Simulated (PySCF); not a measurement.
These are PBE-D3(BJ)/def2-TZVP // B3LYP-D3(BJ)/def2-TZVP (PySCF) values and carry that method's errors. All species are isolated molecules in the gas phase. 

Reference species (SMILES): `FC(F)(F)F` (neutral, multiplicity 1).

```json
{
 "dipole_moment": "0.00 D"
}
```

Changed species: `C(F)(F)F` (whole molecule; the reference has whole molecule).

Task: What does the change do to the dipole moment?

Result: the dipole moment rises by 1.47 D, to 1.47 D.
